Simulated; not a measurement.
Reaction: CH2Cl2 (dichloromethane, SMILES ClCCl) → CH2Cl (SMILES [CH2]Cl, doublet) + Cl (doublet) (the C-Cl bond breaks)
Each species at its own B3LYP-D3(BJ)/def2-TZVP minimum.

Total energies in hartree. Open shells are spin-unrestricted; no spin-orbit coupling. Correlated methods leave the cores frozen. No relativity.

| species | HF/cc-pV(T+d)Z | CCSD(T)/cc-pV(T+d)Z | HF/cc-pV(Q+d)Z | CCSD(T)/cc-pV(Q+d)Z | CCSD(T)/cc-pV(D+d)Z | CCSDT(Q)/cc-pV(D+d)Z |
|---|---|---|---|---|---|---|
| 1: CH2Cl2 (SMILES ClCCl) | -958.07944 | -958.69896 | -958.08943 | -958.75841 | -958.50586 | -958.50755 |
| 2: CH2Cl (SMILES [CH2]Cl, doublet) | -498.51663 | -498.90011 | -498.52303 | -498.93482 | -498.78429 | -498.78553 |
| 3: Cl (doublet) | -459.48556 | -459.67356 | -459.48916 | -459.69449 | -459.60403 | -459.60445 |

Q: Work out the bond dissociation energy (enthalpy at 298 K, B3LYP-D3(BJ) rigid-rotor harmonic-oscillator terms) in kcal/mol: take Hartree-Fock from cc-pV(Q+d)Z, extrapolate the CCSD(T) correlation energy as X^-3 (X = 3, 4), and add CCSDT(Q) - CCSD(T) in cc-pV(D+d)Z. The further terms named in the bracket sum to -0.00433 hartree. 1 hartree = 627.51 kcal/mol.

A: 
Species 1: correlation (64·(-0.66898) - 27·(-0.61952))/37 = -0.70507; step -0.00169; E1 = -958.08943 + (-0.70507) + (-0.00169) = -958.79619
Species 2: correlation (64·(-0.41179) - 27·(-0.38348))/37 = -0.43245; step -0.00124; E2 = -498.52303 + (-0.43245) + (-0.00124) = -498.95672
Species 3: correlation (64·(-0.20533) - 27·(-0.18800))/37 = -0.21798; step -0.00042; E3 = -459.48916 + (-0.21798) + (-0.00042) = -459.70756
-1·E1 +1·E2 +1·E3 -0.00433 = 0.12758 hartree = 80.1 kcal/mol.
